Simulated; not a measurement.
Results of r²SCAN (PAW) for spinel CdIn2S4.

Input file:

Input:
```yaml
crystal:
  lattice:
    - [0.0, 5.3848705699, 5.3848705699]
    - [5.3848705699, 0.0, 5.3848705699]
    - [5.3848705699, 5.3848705699, 0.0]
  atoms:
    - { symbol: Cd, position: [0.0, 0.0, 0.0] }
    - { symbol: Cd, position: [0.25, 0.25, 0.25] }
    - { symbol: In, position: [0.625, 0.125, 0.625] }
    - { symbol: In, position: [0.125, 0.625, 0.625] }
    - { symbol: In, position: [0.625, 0.625, 0.125] }
    - { symbol: In, position: [0.625, 0.625, 0.625] }
    - { symbol: S, position: [0.3845144329, 0.8464567012, 0.3845144329] }
    - { symbol: S, position: [0.4035432988, 0.8654855671, 0.8654855671] }
    - { symbol: S, position: [0.3845144329, 0.3845144329, 0.8464567012] }
    - { symbol: S, position: [0.8654855671, 0.4035432988, 0.8654855671] }
    - { symbol: S, position: [0.3845144329, 0.3845144329, 0.3845144329] }
    - { symbol: S, position: [0.8654855671, 0.8654855671, 0.8654855671] }
    - { symbol: S, position: [0.8464567012, 0.3845144329, 0.3845144329] }
    - { symbol: S, position: [0.8654855671, 0.8654855671, 0.4035432988] }
basis:
  ecutwfc: 560
  ecutrho_ratio: 4
  xc_grid: 3
kpoints:
  mp_grid: { grid: [6, 6, 6] }
hamiltonian:
  xc: r2scan
  dispersion: none
  pseudopotentials: { kind: paw }
scf:
  occupations: { method: fermi_dirac, width: 0.01 }
output:
  forces: true
  stress: true
  eigenvalues: true
relax:
  f_tol: 0.004
  escape_saddle: false
  max_steps: 80
```

Output (set-up and result lines):

```
WARN output.stress: scf.convergence.dr2_threshold = 1.6e-8 eV (the default of a walk held to its f_tol) is looser than the 1.4e-9 eV advised for a printed …
Relaxation: its limit of steps is 80 (relax.max_steps)
Crystal: 14 atoms, lattice volume = 312.288 Å³
Basis set: ecut = 560 eV, 9377 PW (Γ), exchange–correlation on 180×180×180 points (27 copies of the dense FFT grid, shifted against one another)
Bands: 84, of which v1, the nominal top of the filled ones, is band 70 counted from 1 (69 counted from 0)
Symmetry: 48 space group operations
Space group: Fd-3m (ITA 227), of the structure as read, at distance tolerance 6.8e-5 Å
k-points: 16 of 216
Functional: x = r2scan, c = r2scan; τ floored in thin density (d = 2e-4 eV/Å³)
SCF iter   1: F=—  HF=-46241.316674 eV  |F-HF|=—  |Δ(HF+E_count)|=         —  Δρ=7.06e-3  dr2=8.55e-2  dr2_τ=8.38e-2
SCF iter   2: F=—  HF=-46241.437603 eV  |F-HF|=—  |Δ(HF+E_count)|=   1.21e-1  Δρ=3.82e-3  dr2=2.70e-2  dr2_τ=1.32e-3
  ...
SCF 1 converged in 7 iterations: F = -46241.440201 eV  dr2 = 5.02e-8
Crystal: 14 atoms, lattice volume = 312.288 Å³
Initial density: handed on by an earlier stage of this run
  ...
SCF iter   1: F=—  HF=-46241.446286 eV  |F-HF|=—  |Δ(HF+E_count)|=         —  Δρ=7.30e-7  dr2=1.78e-9  dr2_τ=2.25e-10
SCF iter   2: F=-46241.446286 eV  HF=-46241.446286 eV  |F-HF|=4.07e-10  |Δ(HF+E_count)|=  8.66e-10  Δρ=4.12e-7  dr2=7.37e-10  dr2_τ=1.44e-11
SCF 5 converged in 2 iterations: F = -46241.446286 eV  dr2 = 7.37e-10
SCF converged after 2 iterations
Free energy (F): -46241.446286 eV
Internal energy: -46241.446286 eV  (E = F + TS)
E sigma→0 (E₀):  -46241.446286 eV
Fermi energy:    7.913967 eV
--- Forces (eV/Å), atoms counted from 1 ---
  atom   1  Cd    -0.00000000     0.00000000    -0.00000000
  atom   2  Cd    -0.00000000     0.00000000    -0.00000000
  atom   3  In    -0.00000000     0.00000000     0.00000000
  atom   4  In     0.00000000     0.00000000    -0.00000000
  atom   5  In    -0.00000000     0.00000000     0.00000000
  atom   6  In     0.00000000     0.00000000     0.00000000
  atom   7  S     -0.00114424     0.00114424    -0.00114424
  atom   8  S     -0.00114424     0.00114424     0.00114424
  atom   9  S     -0.00114424    -0.00114424     0.00114424
  atom  10  S      0.00114424    -0.00114424     0.00114424
  atom  11  S      0.00114424     0.00114424     0.00114424
  atom  12  S     -0.00114424    -0.00114424    -0.00114424
  atom  13  S      0.00114424    -0.00114424    -0.00114424
  atom  14  S      0.00114424     0.00114424    -0.00114424
--- Stress (GPa, compression-positive) ---
        3.305840       0.000000      -0.000000
        0.000000       3.305840       0.000000
        0.000000       0.000000       3.305840
  P = ⅓ Tr σ = 3.3058 GPa (33.058 kbar)
```

The cell is one volume of an energy–volume scan, off the minimum.

The PAW data were made under PBE.

Computing time: very roughly 4 core-minutes.
